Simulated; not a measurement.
1T (CdI2-type) PtS2 was calculated with PBEsol-D3(BJ) (plane waves, PAW).

Settings: plane-wave cutoff 520 eV, 12×12×8 k mesh (along the axes of the cell as run), Fermi–Dirac smearing 0.01 eV, scalar-relativistic PAW data made under PBE.

Response to compression and expansion:

Shape and atoms are relaxed at each volume.

```tsv
V (Å³/atom)	P (GPa)	c (Å)	a (Å)
15.401	3.85	4.257	3.540
15.722	1.73	4.320	3.551
16.043	0.00	4.386	3.560
16.364	-1.28	4.459	3.565
16.684	-2.27	4.535	3.570
```

Note: this level pulls the layers much too close together, so c is far shorter than measured at zero pressure; at this spacing the solid has no gap, although one is measured.

The program is a code for electronic structure.
